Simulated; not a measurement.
Input for the program: R-SVWN5/def2-TZVPPD on C2H4O (a complex). Files ending in .json are basis or fitting sets from the Basis Set Exchange.

Input:
```yaml
crystal:
  periodic: [false, false, false]
  atoms:
    - {symbol: O, position_ang: [0.08451706, -0.31129143, -0.10994372]}
    - {symbol: H, position_ang: [0.94369633, -0.13828417, -0.50903880]}
    - {symbol: H, position_ang: [-0.54012803, 0.24480787, -0.58740955]}
    - {symbol: C, position_ang: [-0.05012647, -0.12267823, 3.10197481]}
    - {symbol: C, position_ang: [-0.08338719, 0.02286964, 4.29100430]}
    - {symbol: H, position_ang: [-0.01883584, -0.24593801, 2.03994958]}
    - {symbol: H, position_ang: [-0.11398063, 0.14773066, 5.34559649]}
basis:
  gaussian:
    orbitals: def2-TZVPPD.json
hamiltonian:
  xc: {name: SVWN5}
scf: {lower_state_search: off}
```

Output:

```
WARN dft: RAYON_NUM_THREADS=1 ignored (pool sized by the plan → 1); use --threads N
Functional definition: SVWN5
these checks for a lower state are left out or cut short: stability, starts, cluster_reference, orbital_swaps, neighbouring_geometries, increment
integrals: 0.05 GiB planned
768 factors; their error is unknown
mean field: 0.53 GiB planned
mean field evaluation 1: about -4138.9323 eV, gradient 7.8e1 eV
mean field evaluation 2: about -4108.5009 eV, gradient 1.4e2 eV
mean field evaluation 4: about -4150.5150 eV, gradient 1.2e1 eV
mean field evaluation 8: about -4150.8253 eV, gradient 1.5e-1 eV
mean field evaluation 16: about -4150.8078 eV, gradient 1.3e-4 eV
mean field -4150.80777364 eV, -152.5393721628 hartree, gradient 5.0e-6 eV, S^2 0.000000; 0 other end points of the search recorded, 0 dependent functions left out
reference -4150.80782052 eV, -152.5393738857 hartree; 12, 12 occupied and 170, 170 virtual orbitals, 768 factors
Total energy: -4150.80782052 eV, -152.5393738857 hartree
Checks for a lower state left out: stability, starts, cluster_reference, orbital_swaps, neighbouring_geometries, increment
```

Self-consistency was reached.

Cost: about 0.6 core-seconds (a rough figure).
